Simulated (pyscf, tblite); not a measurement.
**Routes from Cl–Si•(Cl)–Cl (SMILES Cl[Si](Cl)Cl) + H₂ (SMILES [H][H])**

Candidate steps break at most two bonds and form at most two. Each was searched with GFN2-xTB (tblite) first. Single points on ωB97X-D3(BJ)/def2-SVP structures (PySCF, gas phase). Energies: ωB97M-D3(BJ)/def2-TZVP, kJ/mol, from the separated reactants, doublet surface; ΔG‡ with ideal gas, 1 atm, RRHO with modes under 100 cm⁻¹ raised to 100, one conformer, R ln 2 for chiral ones without a mode under 150 cm⁻¹.

```csv
products,type,ΔE‡,ΔE,ΔG‡ 298 K,ΔG‡ 900 K,ν‡ (cm⁻¹)
Cl–SiH(Cl)–Cl + H•,hydrogen abstraction,67.9,+47.3,89.7,155.9,1062i
HCl + Cl–SiH•–Cl,four-centre exchange,207.4,+75.8,235.3,302.7,916i
```

Candidates for which no direct saddle was found, with how the search ended (this doesn't prove that none exists):
- HCl + Cl–Si:–Cl + H: saddle search did not converge

Plain bond fissions and candidates not yet searched are not listed, and one of them may be faster. Each barrier is that of the saddle found; lower ones may exist.
